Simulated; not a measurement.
Reaction (SMILES): C1C[N-]1 → [CH-]=NC

Property: isomerisation energy (electronic), in kcal/mol. Set-up: non-relativistic; 6-311+G** with 5d; valence correlation only; LANL2DZ all-electron up to Ne; no spin-orbit coupling; 6-31G* and kin with 6d, 5d where marked; no dispersion term unless named. CBS(X,Y): correlation extrapolated as X^-3; Hartree-Fock from the larger set. The bracket is a focal-point correction in the basis named. Ab initio and DFT rows: single points at B3LYP-D3(BJ) geometries. Anions need diffuse functions, which STO-3G, LANL2DZ, def2-SVP, cc-pVDZ and Pople sets without + lack.

Coupled cluster is a level with limits of its own, used here on species with T1 under 0.025 (0.045 for open shells) and stable references: RI-MP2/CBS(aug-cc-pVTZ,aug-cc-pVQZ)+[CCSD(T)-MP2]/aug-cc-pVTZ.

Value to compare with, RI-MP2/CBS(aug-cc-pVTZ,aug-cc-pVQZ)+[CCSD(T)-MP2]/aug-cc-pVTZ: -5.5 kcal/mol.

| level | program | isomerisation energy (electronic) (kcal/mol) | difference |
|---|---|---|---|
| PBE/STO-3G | unnamed code | 19.2 | 24.7 |
| PBE/3-21G | unnamed code | -2.9 | 2.6 |
| PBE/LANL2DZ | unnamed code | -3.8 | 1.7 |
| PBE/6-31G* | unnamed code | 6.3 | 11.8 |
| PBE/def2-SVP | unnamed code | 2.9 | 8.4 |
| PBE/6-311+G** | unnamed code | -2.5 | 3.0 |
| PBE/def2-TZVPD | unnamed code | -1.2 | 4.3 |

Among the 6 habitual levels, PBE/STO-3G lies farthest from RI-MP2/CBS(aug-cc-pVTZ,aug-cc-pVQZ)+[CCSD(T)-MP2]/aug-cc-pVTZ (24.7 kcal/mol) and PBE/LANL2DZ nearest (1.7); 6 of 6 lie above it, and their mean absolute difference is 8.7 kcal/mol, the median 5.7. One case shows no general order.

The sets are all those run for this method; runs whose electronic state is in doubt are left out.
